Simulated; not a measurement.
Input file:

```yaml
crystal:
  periodic: [false, false, false]
  atoms:
    - {symbol: Ge, position_ang: [0.000000, 0.000000, 0.000000]}
    - {symbol: F, position_ang: [0.000000, 0.000000, 1.862700]}
basis:
  gaussian: {orbitals: aug-cc-pVDZ}
total_charge: -1
magnetization: {spin_polarized: true, initial_magnetization: 2}
hamiltonian: {xc: {name: B3LYP}}
```

```sh
$ dft run in.yaml --threads 1 --pin off --events-out ev --progress --plain --max-ram 2393MiB
```

Problem. Roughly how long does this take on 1 thread of Intel Xeon Platinum 8488C, shared host, and how much host memory?

Solution. 1.5 s wall and 0.15 GiB.

```
619 factors; integrals over basis functions are off by at most 7.0e-4 eV
mean field evaluation 1: about -59205.7330 eV, gradient 8.5e1 eV
mean field evaluation 2: about -59173.5885 eV, gradient 1.2e2 eV
mean field evaluation 4: about -59236.4157 eV, gradient 7.9e0 eV
mean field evaluation 8: about -59236.8148 eV, gradient 4.0e-1 eV
mean field evaluation 16: about -59236.8164 eV, gradient 3.4e-5 eV
mean field -59236.81638835 eV, -2176.9128501154 hartree, gradient 2.1e-5 eV, S^2 2.002744; 0 other end points of the search recorded, 0 dependent functions left out
reference -59236.81656296 eV, -2176.9128565325 hartree; 22, 20 occupied and 37, 39 virtual orbitals, 619 factors
Total energy: -59236.81656296 eV, -2176.9128565325 hartree
```
